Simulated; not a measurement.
The input, for the program:

```yaml
crystal:
  periodic: [false, false, false]
  atoms:
    - {symbol: P, position_ang: [0.000000, -0.134725, -0.076139]}
    - {symbol: H, position_ang: [0.000000, 0.860670, -1.101695]}
    - {symbol: H, position_ang: [0.000000, 3.279395, 3.441444]}
basis:
  gaussian: {orbitals: def2-SVPD}
total_charge: 1
correlation: {active_space: {window: {electrons: 4, orbitals: 3}, fixed_orbitals: true, states: [{multiplicity: 1, weights: [1, 1]}]}}
output: {forces: true}
```

```sh
$ dft run in.yaml --threads 1 --pin off --events-out ev --progress --plain --max-ram 2393MiB
```

The program prints:

```
582 factors; integrals over basis functions are off by at most 1.1e-7 eV
mean field evaluation 1: about -9281.6026 eV, gradient 1.1e1 eV
mean field evaluation 2: about -9281.6027 eV, gradient 1.1e1 eV
mean field evaluation 4: about -9282.2962 eV, gradient 5.4e0 eV
mean field evaluation 8: about -9282.7103 eV, gradient 1.0e1 eV
mean field evaluation 16: about -9283.4679 eV, gradient 1.6e-6 eV
mean field evaluation 32: about -9281.8558 eV, gradient 1.8e-1 eV
mean field -9283.46794398 eV, -341.1611543805 hartree, gradient 1.6e-6 eV, S^2 0.000000; 3 other end points of the search recorded, 0 dependent functions left out
reference -9283.46794398 eV, -341.1611543805 hartree; 8, 8 occupied and 32, 32 virtual orbitals, 582 factors
state -9287.37376689 eV, -341.3046907252 hartree
state -9283.23511418 eV, -341.1525980434 hartree
the calculation of the forces begins
Total energy: -9285.30444054 eV, -341.2286443843 hartree
Atom 0 at     0.000000    -0.134725    -0.076139 Å, force     0.000000    -0.491263     0.447574 eV/Å
Atom 1 at     0.000000     0.860670    -1.101695 Å, force    -0.000000     0.463194    -0.476189 eV/Å
Atom 2 at     0.000000     3.279395     3.441444 Å, force    -0.000000     0.028068     0.028616 eV/Å
Dipole moment:     0.000000    -0.129961    -0.401743 e Å
```

Natural occupations, averaged over the states: 1.5021 1.5000 0.9979.

The total printed last is the weighted mean of the 2 states, 2.069 eV above the lowest of them, and is no single state's energy.

Forces (eV/Å):
```
P    0.000 -0.491  0.448
H    0.000  0.463 -0.476
H    0.000  0.028  0.029
```

Ran on 1 thread of Arm Neoverse V2, shared host: 0.33 s wall, 0.14 GiB peak host memory.
